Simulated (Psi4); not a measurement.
# revPBE/def2-SVP run of C4H8 (methylcyclopropane), part 2 of 2

Psi4 1.11. Earlier steps stand in the parts before.

## 3. The doublet cation at the same level

File input.inp:

```
memory 1.6 GB

molecule mol {
  1 2
  C
  C 1 r2
  C 2 r3 1 a3
  C 2 r4 3 a4 1 d4
  H 1 r5 2 a5 3 d5
  H 1 r6 5 a6 2 d6
  H 1 r7 6 a7 5 d7
  H 2 r8 3 a8 4 d8
  H 3 r9 2 a9 8 d9
  H 3 r10 9 a10 4 d10
  H 4 r11 2 a11 8 d11
  H 4 r12 11 a12 2 d12

  r2 = 1.501305
  r3 = 1.497074
  a3 = 120.04719
  r4 = 1.497075
  a4 = 60.15958
  d4 = 109.58168
  r5 = 1.093668
  a5 = 111.41888
  d5 = 155.10302
  r6 = 1.093609
  a6 = 107.89378
  d6 = -122.61779
  r7 = 1.093613
  a7 = 107.62944
  d7 = 115.88482
  r8 = 1.085792
  a8 = 115.50332
  d8 = 106.03592
  r9 = 1.08295
  a9 = 118.70209
  d9 = -1.73886
  r10 = 1.083915
  a10 = 114.34992
  d10 = -145.26908
  r11 = 1.083983
  a11 = 117.42634
  d11 = 146.19415
  r12 = 1.082846
  a12 = 114.3461
  d12 = 145.95944
  symmetry c1
}

set {
  basis                def2-SVP
  reference            uks
  puream               true
  e_convergence        1e-09
  d_convergence        1e-08
  scf_type             pk
  dft_radial_points    99
  dft_spherical_points 590
  maxiter              200
}

e, wfn = energy("revpbe", return_wfn=True)
oeprop(wfn, "MAYER_INDICES", "DIPOLE", "WIBERG_LOWDIN_INDICES")
print_variables()
```

On the command line:

```sh
psi4 input.inp input.out -n 1
```

input.out:

```text
Psi4 1.11 release

   => Loading Basis Set <=

    Name: DEF2-SVP
    Role: ORBITAL
    Keyword: BASIS

         ---------------------------------------------------------
                                   SCF
                              UKS Reference
                        1 Threads,   1525 MiB Core
         ---------------------------------------------------------

  ==> Geometry <==

    Molecular point group: c1
    Full point group: C1

    Geometry (in Angstrom), charge = 1, multiplicity = 2:

       Center              X                  Y                   Z               Mass
    ------------   -----------------  -----------------  -----------------  -----------------
         C            0.305911550344     0.430744240974    -1.472633122708    12.000000000000
         C            0.305911550344     0.430744240974     0.028671877292    12.000000000000
         C            0.305911550344    -0.865142924000     0.778276451138    12.000000000000
[... 8 lines of this table left out ...]
         H           -1.175442684339     0.524317254070     1.692274378520     1.007825032230

  Running in c1 symmetry.

  Rotational constants: A =      0.52558  B =      0.21394  C =      0.18801 [cm^-1]
  Rotational constants: A =  15756.50506  B =   6413.84441  C =   5636.48181 [MHz]
  Nuclear repulsion =  124.789242487152407

  Charge       = 1
  Multiplicity = 2
  Electrons    = 31
  Nalpha       = 16
  Nbeta        = 15

  ==> Algorithm <==

  SCF Algorithm Type is PK.
  DIIS enabled.
  MOM disabled.
  Fractional occupation disabled.
  Guess Type is SAD.
  Energy threshold   = 1.00e-09
  Density threshold  = 1.00e-08
  Integral threshold = 1.00e-12

  ==> Primary Basis <==

  Basis Set: DEF2-SVP
    Blend: DEF2-SVP
    Number of shells: 48
    Number of basis functions: 96
    Number of Cartesian functions: 100
    Spherical Harmonics?: true
    Max angular momentum: 2

  ==> DFT Potential <==

   => LibXC <=

    Version 7.1.2

   => Composite Functional: REVPBE <=

    revPBE GGA Exchange-Correlation Functional

    Deriv               =              1
    GGA                 =           TRUE
    Meta                =          FALSE

    Exchange Hybrid     =          FALSE
    MP2 Hybrid          =          FALSE

   => Exchange Functionals <=

    1.0000   XC_GGA_X_PBE_R

   => Correlation Functionals <=

    1.0000     XC_GGA_C_PBE

   => LibXC Density Thresholds  <==

    XC_GGA_C_PBE:  1.00E-12
    XC_GGA_X_PBE_R:  1.00E-15

   => Molecular Quadrature <=

    Radial Scheme          =       TREUTLER
    Pruning Scheme         =           NONE
    Nuclear Scheme         =       TREUTLER

    Blocking Scheme        =         OCTREE
    BS radius alpha        =              1
    Pruning alpha          =              1
    Radial Points          =             99
    Spherical Points       =            590
    Total Points           =         655363
    Total Blocks           =           4615
    Max Points             =            256
    Max Functions          =             96
    Weights Tolerance      =       1.00E-15

  ==> Integral Setup <==

  Using in-core PK algorithm.
   Calculation information:
      Number of atoms:                  12
      Number of AO shells:              48
      Number of primitives:             88
      Number of atomic orbitals:       100
      Number of basis functions:        96

      Integral cutoff                 1.00e-12
      Number of threads:                 1

  Performing in-core PK
  Using 21682992 doubles for integral storage.
  We computed 681070 shell quartets total.
  Whereas there are 692076 unique shell quartets.

  ==> DiskJK: Disk-Based J/K Matrices <==

    J tasked:                  Yes
    K tasked:                   No
    wK tasked:                  No
    Memory [MiB]:              648
    Schwarz Cutoff:          1E-12

  Cached 25.0% of DFT collocation blocks in 0.401 [GiB].

  Minimum eigenvalue in the overlap matrix is 1.8474904550E-03.
  Reciprocal condition number of the overlap matrix is 2.7646965490E-04.
    Using symmetric orthogonalization.

  ==> Pre-Iterations <==

  SCF Guess: Superposition of Atomic Densities via on-the-fly atomic UHF (no occupation information).

   -------------------------
    Irrep   Nso     Nmo
   -------------------------
     A         96      96
   -------------------------
    Total      96      96
   -------------------------

  ==> Iterations <==

                        Total Energy        Delta E     RMS |[F,P]|

   @UKS iter SAD:  -156.69849381909822   -1.56698e+02   0.00000e+00
   @UKS iter   1:  -156.38354402683669    3.14950e-01   7.63721e-03 ADIIS/DIIS
   @UKS iter   2:  -156.08000272136277    3.03541e-01   1.05275e-02 ADIIS/DIIS
   @UKS iter   3:  -156.65806919450316   -5.78066e-01   2.09721e-03 ADIIS/DIIS
   @UKS iter   4:  -156.67803627590945   -1.99671e-02   1.13623e-03 ADIIS/DIIS
   @UKS iter   5:  -156.68362295878921   -5.58668e-03   5.40525e-04 ADIIS/DIIS
   @UKS iter   6:  -156.68499960766223   -1.37665e-03   1.81806e-04 ADIIS/DIIS
   @UKS iter   7:  -156.68515697944665   -1.57372e-04   3.91090e-05 DIIS
   @UKS iter   8:  -156.68514319943722    1.37800e-05   6.54147e-05 DIIS
   @UKS iter   9:  -156.68516510682556   -2.19074e-05   8.94710e-06 DIIS
   @UKS iter  10:  -156.68516557877930   -4.71954e-07   1.38053e-06 DIIS
   @UKS iter  11:  -156.68516559386481   -1.50855e-08   3.38214e-07 DIIS
   @UKS iter  12:  -156.68516559469967   -8.34859e-10   1.29549e-07 DIIS
   @UKS iter  13:  -156.68516559479795   -9.82823e-11   4.77475e-08 DIIS
   @UKS iter  14:  -156.68516559481066   -1.27045e-11   2.12050e-08 DIIS
   @UKS iter  15:  -156.68516559481228   -1.62004e-12   1.35087e-08 DIIS
   @UKS iter  16:  -156.68516559481273   -4.54747e-13   9.52456e-09 DIIS
  Energy and wave function converged.
[... 8 lines left out ...]
   @Spin Contamination Metric:   1.386364305E-03
   @S^2 Expected:                7.500000000E-01
   @S^2 Observed:                7.513863643E-01
   @S   Expected:                5.000000000E-01
   @S   Observed:                5.000000000E-01
[... 37 lines left out ...]
    Final Occupation by Irrep:
[... 6 lines left out ...]
  @UKS Final Energy:  -156.68516559481273
[... 3 lines left out ...]
    Nuclear Repulsion Energy =            124.7892424871524071
    One-Electron Energy =                -448.3212056374935628
    Two-Electron Energy =                 191.1655924665833481
    DFT Exchange-Correlation Energy =     -24.3187949110549368
    Empirical Dispersion Energy =           0.0000000000000000
    VV10 Nonlocal Energy =                  0.0000000000000000
    Total Energy =                       -156.6851655948127302
[... 23 lines left out ...]
 Dipole X            :          0.0794989           -0.0018475            0.0776514
 Dipole Y            :          0.1116665           -0.0021762            0.1094903
 Dipole Z            :          1.1899653           -1.2581381           -0.0681728
[... 16 lines left out ...]
 Dipole X            :          0.0794989           -0.0018475            0.0776514
 Dipole Y            :          0.1116665           -0.0021762            0.1094903
 Dipole Z            :          1.1899653           -1.2581381           -0.0681728
[... 76 lines left out ...]
[... 8 lines of this table left out ...]
   12     0.00051779934628     0.00018655430886     0.00047551719910    -0.00121991051192     0.00561954796792

                11                  12

    1     0.00149210912026     0.00643031906449
    2     0.00819045790560     0.01264443451081
    3     0.00219832038283     0.00603999552122
[... 8 lines of this table left out ...]
   12    -0.00104072183775     0.00000000000000

  Atomic Valences:

 #  #
 Irrep: 1
      1:    3.925012437390430
      2:    3.902835127746981
      3:    3.812110644871819
      4:    3.812079769716302
      5:    0.975474182650855
      6:    0.975485020272405
      7:    1.000418430385509
      8:    0.964477742867961
      9:    0.972595328008846
     10:    0.982360829614478
     11:    0.982343928418365
     12:    0.972621084597369

  Wiberg Bond Indices using Orthogonal Lowdin Orbitals:

  Total Bond Index:
  Irrep: 1 Size: 12 x 12

                 1                   2                   3                   4                   5

    1     0.00000000000000     1.17852503666562     0.07516463254328     0.07517537822282     0.86246746463147
    2     1.17852503666562     0.00000000000000     0.87000882492173     0.86992033450651     0.08299470005858
    3     0.07516463254328     0.87000882492173     0.00000000000000     1.16645800661220     0.01610707156777
[... 8 lines of this table left out ...]
   12     0.01035942770447     0.04899206700505     0.04419175842801     0.91614942798182     0.00192773986215

                 6                   7                   8                   9                  10

    1     0.86249187470308     0.94399313739840     0.04216029125490     0.01036275249138     0.01070833785214
    2     0.08298887815666     0.04342162795339     0.91473961691275     0.04899853786842     0.04211271776052
    3     0.01591214804083     0.00729808239883     0.03812776489897     0.91608481890277     0.92527522699185
[... 8 lines of this table left out ...]
   12     0.00204197345535     0.00042642685597     0.00575345054735     0.00433080403055     0.00855663890413

                11                  12

    1     0.01070884787194     0.01035942770447
    2     0.04211451067832     0.04899206700505
    3     0.04275728350913     0.04419175842801
[... 8 lines of this table left out ...]
   12     0.03088323204354     0.00000000000000

  Alpha Contribution:
  Irrep: 1 Size: 12 x 12

                 1                   2                   3                   4                   5

    1     0.00000000000000     0.53638172870650     0.02541507603022     0.02541429291947     0.47586197022541
    2     0.53638172870650     0.00000000000000     0.52544578017337     0.52544520238881     0.02279169982731
    3     0.02541507603022     0.52544578017337     0.00000000000000     0.52725732259459     0.00767052797026
[... 8 lines of this table left out ...]
   12     0.00319141832727     0.02111651351692     0.02006871082373     0.47225664304676     0.00015335672843

                 6                   7                   8                   9                  10

    1     0.47586933334322     0.47275427137624     0.02023538228252     0.00319145231067     0.00417682131905
    2     0.02279057365580     0.02101719364689     0.46046868314096     0.02111265892534     0.02039762690718
    3     0.00192713456550     0.00349401373974     0.02066128914715     0.47224457375692     0.47169399149662
[... 8 lines of this table left out ...]
   12     0.00064059412017     0.00016645357529     0.00289335422001     0.00290468005969     0.00300761254887

                11                  12

    1     0.00417683307557     0.00319141832727
    2     0.02039711399110     0.02111651351692
    3     0.01991416073738     0.02006871082373
[... 8 lines of this table left out ...]
   12     0.01618395586495     0.00000000000000

  Beta Contribution:
  Irrep: 1 Size: 12 x 12

                 1                   2                   3                   4                   5

    1     0.00000000000000     0.64214330795912     0.04974955651306     0.04976108530335     0.38660549440605
    2     0.64214330795912     0.00000000000000     0.34456304474836     0.34447513211770     0.06020300023127
    3     0.04974955651306     0.34456304474836     0.00000000000000     0.63920068401761     0.00843654359751
[... 8 lines of this table left out ...]
   12     0.00716800937719     0.02787555348813     0.02412304760428     0.44389278493506     0.00177438313371

                 6                   7                   8                   9                  10

    1     0.38662254135986     0.47123886602216     0.02192490897237     0.00717130018071     0.00653151653309
    2     0.06019830450086     0.02240443430651     0.45427093377179     0.02788587894308     0.02171509085334
    3     0.01398501347533     0.00380406865909     0.01746647575183     0.44384024514585     0.45358123549523
[... 8 lines of this table left out ...]
   12     0.00140137933518     0.00025997328068     0.00286009632734     0.00142612397086     0.00554902635526

                11                  12

    1     0.00653201479637     0.00716800937719
    2     0.02171739668722     0.02787555348813
    3     0.02284312277175     0.02412304760428
[... 8 lines of this table left out ...]
   12     0.01469927617860     0.00000000000000

  Atomic Valences:

 #  #
 Irrep: 1
      1:    4.082117181339492
      2:    4.224816852487539
      3:    4.117385618815364
      4:    4.117366929996968
      5:    1.063952371214090
      6:    1.063968479524948
      7:    1.083991598581154
      8:    1.077518077721296
      9:    1.073569002134245
     10:    1.079313299664267
     11:    1.079286434150113
     12:    1.073612946818374

  Variable Map:
  ----------------------------------------------------------------------------
  "CURRENT ENERGY"              =>    -156.685165594813
  "CURRENT REFERENCE ENERGY"    =>    -156.685165594813
  "DD SOLVATION ENERGY"         =>       0.000000000000
  "DFT FUNCTIONAL TOTAL ENERGY" =>    -156.685165594813
  "DFT TOTAL ENERGY"            =>    -156.685165594813
  "DFT VV10 ENERGY"             =>       0.000000000000
  "DFT XC ENERGY"               =>     -24.318794911055
  "GRID ELECTRONS ALPHA"        =>      16.000000869936
  "GRID ELECTRONS BETA"         =>      15.000000934418
  "GRID ELECTRONS TOTAL"        =>      31.000001804354
  "NUCLEAR REPULSION ENERGY"    =>     124.789242487152
  "ONE-ELECTRON ENERGY"         =>    -448.321205637494
  "PCM POLARIZATION ENERGY"     =>       0.000000000000
  "PE ENERGY"                   =>       0.000000000000
  "SCF ITERATION ENERGY"        =>    -156.685165594813
  "SCF ITERATIONS"              =>      16.000000000000
  "SCF TOTAL ENERGY"            =>    -156.685165594813
  "TWO-ELECTRON ENERGY"         =>     191.165592466583
  "XC GRID RADIAL POINTS"       =>      99.000000000000
  "XC GRID SPHERICAL POINTS"    =>     590.000000000000
  "XC GRID TOTAL POINTS"        =>  655363.000000000000

  Array Variable Map:
  ----------------------------------------------------------------------------
  "CURRENT DIPOLE"              =>       0.077651414542 ... -0.068172766373 1 by 3
  "DIPOLE"                      =>       0.077651414542 ... -0.068172766373 1 by 3
  "SCF DIPOLE"                  =>       0.077651414542 ... -0.068172766373 1 by 3
  "SCF TOTAL ENERGIES"          =>    -156.698493819098 ... -156.685165594813 1 by 17

    Psi4 run time: 0:01:00.11
```

Run time: 62 s. Hardware: 1 thread of Intel Xeon Platinum 8488C (Sapphire Rapids), shared host; peak memory 0.83 GiB.

## 4. Outcome

This closing draws on all 2 parts.

At revPBE/def2-SVP:

| quantity | value |
| --- | --- |
| singlet C4H8: total energy | -157.04866 Eh |
| singlet C4H8: dipole moment | 0.14 D |
| singlet C4H8: HOMO energy | -6.51 eV |
| singlet C4H8: LUMO energy | 1.32 eV |
| singlet C4H8: HOMO–LUMO gap | 7.83 eV |
| doublet cation: total energy | -156.68517 Eh |
| doublet cation: HOMO energy (highest over α and β) | -13.57 eV |
| doublet cation: LUMO energy (lowest over α and β) | -13.24 eV |
| doublet cation: ⟨S²⟩ | 0.751 |
| vertical ionisation energy (to the doublet cation) | 9.891 eV |

**Reading.** The vertical ionisation energy comes to 9.89 eV (228 kcal/mol). −ε(HOMO) before ionisation, 6.51 eV, is 3.38 eV below this ionisation energy.
